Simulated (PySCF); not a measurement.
Gas-phase reaction: 2 C₅H₆ (cyclopentadiene) → 2 C₂H₃ (vinyl) + C₆H₆

Energies from PySCF, thermal terms from the rigid-rotor harmonic-oscillator model, ideal gas at 1 bar. The comparison is the NASA 1993 polynomial table, which mixes measured and estimated data. † marks an energy on the PBE0/def2-TZVP geometry and frequencies; other levels use their own. 6-31G* has spherical d functions here. Open shells (unrestricted): C₂H₃ (vinyl) (multiplicity 2); the rest are closed-shell singlets. B3LYP is the form with VWN-RPA correlation. The harmonic model lacks anharmonicity and excited electronic states, which grow with temperature; levels with a mode under 35 cm⁻¹ are left out. The table's entry may be an old estimate for C₅H₆ (cyclopentadiene), C₂H₃ (vinyl) (not checked at source).

```
level              ΔH°(298 K), kJ  minus table  ΔG°(1400 K), kJ
-----------------  --------------  -----------  ---------------
table                       413.8            -            148.9
B3LYP/6-31G*                376.4        -37.4            108.1
BLYP/def2-TZVP†             332.8        -81.0             64.4
M06-2X/def2-TZVP†           396.0        -17.8            127.5
PBE/def2-SVP                414.2          0.4            148.4
PBE0/def2-SVP†              416.3          2.5            147.9
r2SCAN/def2-TZVP†           365.3        -48.5             96.9
```
